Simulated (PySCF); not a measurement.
Isomers of C3H6N2 and their computed core-level spectra.

Method: delta-SCF UKS SCAN, pcX-2 on the ionised atom, pcseg-1 elsewhere, spin-free X2C in PySCF 2.14.0. Geometries: PBE0-D3(BJ)/def2-SVP; isolated species, one conformer each.

Line lists (1s up to Mg, 2p3/2 beyond; areas count atoms within a level, one atom standing for each set equivalent by bonding):
1. C 1s: 292.49 (area 2), 292.50 (area 1) eV; N 1s: 404.34 (area 1), 406.77 (area 1) eV
2. C 1s: 291.90 (area 1), 291.93 (area 1), 291.95 (area 1) eV; N 1s: 404.29 (area 1), 405.60 (area 1) eV
3. C 1s: 291.58 (area 1), 291.67 (area 1), 292.34 (area 1) eV; N 1s: 404.98 (area 1), 405.21 (area 1) eV

Structures:
A. `NC[C@H]1C=N1`
B. `[H]/N=C\[C@@H]1CN1`
C. `CN(C)C#N`

Task: Which list belongs to which compound?

Result: 
- 1 = C: no other candidate has these counts of sites. C 1s: 292.49 N-methyl carbon (×2), 292.50 cyano carbon; N 1s: 404.34 cyano nitrogen, 406.77 nitrogen bonded to 3 C.
- 2 = B: another candidate has the same counts of sites, so positions decide. C 1s: 291.90 imine carbon, 291.93 sp3 carbon bound to nitrogen, 291.95 sp3 carbon bound to nitrogen; N 1s: 404.29 imine nitrogen, 405.60 secondary amine nitrogen.
- 3 = A: another candidate has the same counts of sites, so positions decide. C 1s: 291.58 sp3 carbon bound to nitrogen, 291.67 sp3 carbon bound to nitrogen, 292.34 C=N carbon; N 1s: 404.98 primary amine nitrogen, 405.21 C=N nitrogen.

2 of these hole states are spin-contaminated (⟨S²⟩ up to 1.00, against 0.75; counted from 0.85) and less certain.

Run times: 3 timed runs behind this (inputs of 11 atoms) needed 25 to 30 s of wall time each, on one thread of Arm Neoverse V2 (where recorded). Some hosts were shared with other jobs.
